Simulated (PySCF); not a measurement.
A species of formula C4H5FO has this rotational fingerprint, computed with PySCF 2.14.0, PBE0-D3(BJ)/def2-SVP geometry optimisation, gas phase:

- Rotational constants: A = 7600, B = 2691, C = 2348 MHz
- Dipole components: |μa| = 2.62 D, |μb| = 1.72 D, |μc| = 0.00 D
- Inertial defect: -39.12 u·Å²
- κ: -0.87

Problem. Which candidate fits, each taken in the one conformer that was computed?
A. `[CH2:1]=[C:2]([F:3])[C:4]([CH3:5])=[O:6]` with C1–C2–C4–C5 180°
B. `[OH:1][C@H:2]1[CH2:3][CH:4]=[C:5]1[F:6]` with H–O1–C2–C3 -171°
C. `[O:1]=[C:2]([F:3])[CH:4]1[CH2:5][CH2:6]1` with O1–C2–C4–C5 34°
D. `[O:1]=[C:2]1[CH2:3][CH:4]([F:5])[CH2:6]1` with O1–C2–C3–C4 -163°, C2–C3–C4–F5 -131°, C3–C4–C6–C2 13°, O1–C2–C6–C4 163°
E. `[F:1][C@@H:2]1[CH:3]=[CH:4][O:5][CH2:6]1` with F1–C2–C3–C4 -106°, C3–C4–O5–C6 -5°, C4–O5–C6–C2 13°, F1–C2–C6–O5 103°
F. `[CH3:1][C:2]1=[C:3]([F:4])[C@@H:5]1[OH:6]` with C3–C5–O6–H -172°

Solution. C. It is O=C(F)C1CC1, an asymmetric top, point group Cs. The candidates at the same level (rigid rotor, commonest isotopes):

```
          SMILES  A (MHz)  B (MHz)  C (MHz)  μa (D)  μb (D)  μc (D)  Δ (u·Å²)  point group                        rotor
CC1=C(F)[C@@H]1O     3864     3525     1993    2.49    0.41    1.18    -20.55           C1               asymmetric top
  F[C@@H]1C=COC1     6863     3609     2775    0.77    0.12    1.42    -31.54           C1               asymmetric top
    C=C(F)C(C)=O     5240     3516     2132    0.83    1.12    0.02     -3.14            –               asymmetric top
     O=C1CC(F)C1    10176     2445     2118    1.29    0.00    0.66    -17.69           Cs  near-prolate asymmetric top
   O[C@H]1CC=C1F     5264     3736     2364    0.07    0.01    0.96    -17.52           C1               asymmetric top
     O=C(F)C1CC1     7600     2691     2348    2.62    1.72    0.00    -39.12           Cs               asymmetric top
```

`O[C@H]1CC=C1F` has B 39 % too high; `F[C@@H]1C=COC1` has B 34 % too high; `O=C1CC(F)C1` has A 34 % too high; `C=C(F)C(C)=O` has A 31 % too low; `CC1=C(F)[C@@H]1O` has A 49 % too low. In the right answer the mirror of this Cs structure is the ab plane, so μc vanishes by symmetry (the 0.02 D computed is a residue). No structure here is proved a minimum.

Run times: 6 timed runs behind this (PBE0-D3(BJ)/def2-SVP geometry optimisation; inputs of 11 atoms) took 23 to 63 s of wall time each (median 39 s), on one thread of Arm Neoverse V1 or Arm Neoverse V2 (where recorded). Some hosts were shared with other jobs.
